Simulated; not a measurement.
Input file:

```yaml
crystal:
  periodic: [false, false, false]
  atoms:
    - {symbol: Al, position_ang: [0.000000, 0.000000, 0.491963]}
    - {symbol: C, position_ang: [0.000000, 0.000000, -2.575037]}
    - {symbol: H, position_ang: [0.000000, 0.000000, 2.083074]}
basis:
  gaussian: {orbitals: 6-31G}
correlation: {active_space: {ras: {orbitals: [4, 0, 14], electrons: 9, max_holes: 2, max_particles: 2}, fixed_orbitals: true}}
scf: {lower_state_search: off}
```

```sh
$ dft run in.yaml --threads 1 --pin off --events-out ev --progress --plain --max-ram 2393MiB
```

(1) What does the program do with this input?

Results:

(1) Stopped by an error. The input was made wrong on purpose (electron count of the space is wrong), so the run isn't a sound calculation of what was asked.
```
these checks for a lower state are left out or cut short: stability, starts, cluster_reference, orbital_swaps, neighbouring_geometries, increment
297 factors; integrals over basis functions are off by at most 1.5e-4 eV
mean field evaluation 1: about -7618.6892 eV, gradient 8.4e0 eV
mean field evaluation 2: about -7618.6898 eV, gradient 8.4e0 eV
mean field evaluation 4: about -7619.6844 eV, gradient 1.5e0 eV
mean field evaluation 8: about -7619.7272 eV, gradient 4.5e-4 eV
mean field -7619.72724496 eV, -280.0198114157 hartree, gradient 1.5e-6 eV, S^2 0.000000; 0 other end points of the search recorded, 0 dependent functions left out
reference -7619.72724496 eV, -280.0198114157 hartree; 10, 10 occupied and 14, 14 virtual orbitals, 297 factors
Error: 9 electrons in 18 orbitals form no window around the highest filled level of the reference
```

The calculation behind this (3 atoms in its input) lasted 0.12 s of wall time on one thread of Arm Neoverse V2. The host was shared, and the program was a development build.
